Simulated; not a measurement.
A run for the program: R-revPBE/def2-TZVPPD on CH3F (SMILES CF). Files ending in .json are basis or fitting sets from the Basis Set Exchange.

Input:
```yaml
crystal:
  periodic: [false, false, false]
  atoms:
    - {symbol: C, position_ang: [0.08672985, -0.71236164, -0.22889416]}
    - {symbol: F, position_ang: [0.32033012, 0.51066980, 0.40338687]}
    - {symbol: H, position_ang: [-0.02825051, -1.47859878, 0.53634464]}
    - {symbol: H, position_ang: [-0.82289845, -0.62502595, -0.82320302]}
    - {symbol: H, position_ang: [0.93838050, -0.93642624, -0.87133675]}
basis:
  gaussian:
    orbitals: def2-TZVPPD.json
hamiltonian:
  xc: {name: revPBE}
scf: {lower_state_search: off}
```

Program output:

```
WARN dft: RAYON_NUM_THREADS=1 ignored (pool sized by the plan → 1); use --threads N
Functional definition: revPBE
these checks for a lower state are left out or cut short: stability, starts, cluster_reference, orbital_swaps, neighbouring_geometries, increment
integrals: 0.02 GiB planned
548 factors; their error is unknown
mean field: 0.30 GiB planned
mean field evaluation 1: about -3799.4344 eV, gradient 4.0e1 eV
mean field evaluation 2: about -3796.7173 eV, gradient 5.2e1 eV
mean field evaluation 4: about -3803.0235 eV, gradient 3.4e0 eV
mean field evaluation 8: about -3803.0219 eV, gradient 4.6e-2 eV
mean field evaluation 16: about -3803.0219 eV, gradient 1.2e-6 eV
mean field -3803.02189355 eV, -139.7584768073 hartree, gradient 1.2e-6 eV, S^2 0.000000; 0 other end points of the search recorded, 0 dependent functions left out
reference -3803.02194500 eV, -139.7584786979 hartree; 9, 9 occupied and 119, 119 virtual orbitals, 548 factors
Total energy: -3803.02194500 eV, -139.7584786979 hartree
Checks for a lower state left out: stability, starts, cluster_reference, orbital_swaps, neighbouring_geometries, increment
```

The calculation finished and met its thresholds.

Cost: around 0.7 core-seconds (rough).
